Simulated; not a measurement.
1T (CdI2-type) HfTe2 (structure not from a measured cell), treated with PBE-D4 (plane waves, PAW).

Settings: plane-wave cutoff 500 eV, scalar-relativistic PAW data made under PBE.

Computed at the level's own relaxed cell.

**Question.** Estimate the equilibrium volume per atom, lattice constant a and c axis length that the calculation returns.

**Answer.** 
* **equilibrium volume per atom**: 29.13 Å³/atom
* **lattice constant a**: 3.905 Å
* **c axis length**: 6.618 Å

Note: the relaxation could not lower the start's symmetry, so the cell can be a saddle point above a distorted one.

Spin–orbit coupling is not included.

Computed values are for the static lattice.

The result took around 2.8 core-minutes (rough).
